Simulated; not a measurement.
# C3H3FS: geometry optimisation

The runs use an electronic-structure code; RKS PBE-D4/def2-SVPD.

## 1. The system as given

SMILES `CC(F)=C=S`, 8 atoms, charge 0, spin multiplicity 1.

Atoms are counted from 1 here; the program's logs count them from 0.

Bond lengths: C1–C2 1.489 Å, C1–H6 1.105 Å, C1–H7 1.110 Å, C1–H8 1.110 Å, C2–F3 1.372 Å, C2–C4 1.333 Å, C4–S5 1.573 Å. Angles: C2–C1–H6 110.4°, C2–C1–H7 110.6°, C2–C1–H8 110.6°, H6–C1–H7 108.4°, H6–C1–H8 108.4°, H7–C1–H8 108.3°, C1–C2–F3 115.1°, C1–C2–C4 126.9°, F3–C2–C4 118.0°, C2–C4–S5 179.0°.

Geometry (Å):

```xyz
8
C3H3FS
C     0.0014   -0.7214    0.7256
C     0.0202   -0.0001   -0.5773
F     0.0384   -0.8049   -1.6878
C     0.0210    1.3198   -0.7612
S     0.0214    2.8818   -0.9499
H    -0.0112   -0.0025    1.5645
H     0.8998   -1.3644    0.8283
H    -0.8988   -1.3655    0.8020
```

## 2. Relaxation

input.yaml

```yaml
crystal:
  periodic: [false, false, false]
  atoms:
    - { symbol: C, position_ang: [0.001427, -0.72135, 0.725637] }
    - { symbol: C, position_ang: [0.020201, -0.000117, -0.577319] }
    - { symbol: F, position_ang: [0.038363, -0.804875, -1.687761] }
    - { symbol: C, position_ang: [0.020958, 1.319807, -0.761219] }
    - { symbol: S, position_ang: [0.021384, 2.881822, -0.949931] }
    - { symbol: H, position_ang: [-0.011248, -0.00247, 1.564452] }
    - { symbol: H, position_ang: [0.899836, -1.364411, 0.828337] }
    - { symbol: H, position_ang: [-0.89882, -1.365506, 0.802005] }
basis:
  gaussian: { orbitals: def2-SVPD }
hamiltonian:
  xc: pbe
  dispersion: d4
output:
  forces: true
relax:
  f_tol: 0.003
  max_steps: 120
```

On the command line:

```bash
$ dft run input.yaml --threads 1 --pin off --max-ram 2560MiB --backend cpu --events-out ev --progress --plain --runs-dir out
```

**Question.** How long does this run take on 1 thread of Intel Xeon at 2.50GHz (Skylake/Cascade Lake), shared host, and how much memory does it need?

About 35 s, with a peak of 0.17 GiB.
